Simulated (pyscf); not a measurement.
Insertion: `[AsH3]` + `[SiH2]` [singlet] -> `[SiH3][AsH2]`

Gas phase, singlet surface, charge 0. Bonds broken: As1–H2. Bonds formed: As1–Si5, H2–Si5. PySCF, gas phase, ωB97X-D3(BJ)/def2-SVP geometries. MP2 and CC: frozen core, UHF for open shells. ΔMP2 is the change of the MP2 total energy from the triple- to the quadruple-zeta basis.

Transition state (Å):

```xyz
7

As     0.8321     0.8858    -0.2543
H     -0.7842     0.0737    -0.1420
H      0.0128     1.7142    -1.2357
H      0.9813    -0.2516    -1.2573
Si    -1.0650    -0.0403     1.4186
H     -0.8531     1.3833     1.8779
H      0.1908    -0.7159     1.9172
```

One imaginary mode, 407i cm⁻¹; descent along it reached the two sides named, in the forms told below.

```tsv
bond	change	reactant side (Å)	saddle	product side
As1–H2	breaks	1.653	1.812	3.2
As1–Si5	forms	2.8	2.7	2.354
H2–Si5	forms	1.720	1.590	1.491
```

Electronic energies relative to the separated reactants (kJ/mol):

| level | barrier | reaction energy | reverse barrier |
|---|---|---|---|
| ωB97X-D3(BJ)/def2-TZVP | -54.5 | -292.8 | 238.3 |
| PBE/def2-TZVP | -83.4 | -267.3 | 183.9 |
| r²SCAN/def2-TZVP | -81.9 | -285.7 | 203.8 |
| B3LYP-D3(BJ)/def2-TZVP | -57.3 | -262.1 | 204.8 |
| PBE0-D3(BJ)/def2-TZVP | -75.1 | -282.0 | 207.0 |
| M06-2X/def2-TZVP | -50.7 | -262.6 | 211.9 |
| ωB97M-D3(BJ)/def2-TZVP | -38.9 | -255.7 | 216.7 |
| HF/def2-TZVP | 32.7 | -242.8 | 275.5 |
| MP2/def2-QZVPP | -56.2 | -283.7 | 227.4 |
| CCSD/def2-TZVPP | -24.9 | -252.3 | 227.3 |
| CCSD(T)/def2-TZVPP | -40.3 | -257.1 | 216.8 |
| CCSD(T)/def2-TZVPP + ΔMP2(QZVPP) | -44.0 | -262.2 | 218.2 |

With CCSD(T)/def2-TZVPP + ΔMP2(QZVPP) energies and thermal terms (ideal gas, 1 atm, RRHO with modes under 100 cm⁻¹ raised to 100, one conformer, R ln 2 for rigid chiral ones), in kJ/mol:

| T (K) | ΔH‡ | ΔG‡ | ΔH | ΔG |
|---|---|---|---|---|
| 298 | -40.3 | -0.1 | -249.9 | -208.6 |
| 600 | -39.6 | 40.5 | -247.7 | -167.5 |
| 900 | -37.4 | 80.1 | -243.9 | -128.1 |
| 1200 | -34.9 | 118.8 | -239.6 | -90.2 |

On the reactant side the descent ends in an adduct with a As–Si, H–Si contact, 56.1 kJ/mol under the separated species and 1.6 kJ/mol under the saddle at ωB97X-D3(BJ)/def2-TZVP. At every level but HF the saddle geometry lies under the separated reactants, which points to a path from their complex (located at ωB97X-D3(BJ) alone). All energies in the table are single points on the ωB97X-D3(BJ)/def2-SVP geometries; the other levels' own saddles and complexes were not sought, so the table doesn't tell their barriers from the complex. What is counted as formed (As–Si, H–Si) is already present as a longer contact in the reactant adduct; forming that adduct is a step of its own. This is the saddle that the search found; another between the same sides may lie lower. The CCSD(T) − MP2 part came from the unnamed code, without density fitting, on the same reference. The frozen core leaves the outer d or s,p core shells of the metals and heavy elements correlated in the MP2 and CC values, and def2-TZVPP describes them poorly, which can shift differences by a few kcal/mol. Elements up to Kr have no core potential and no relativistic terms here.
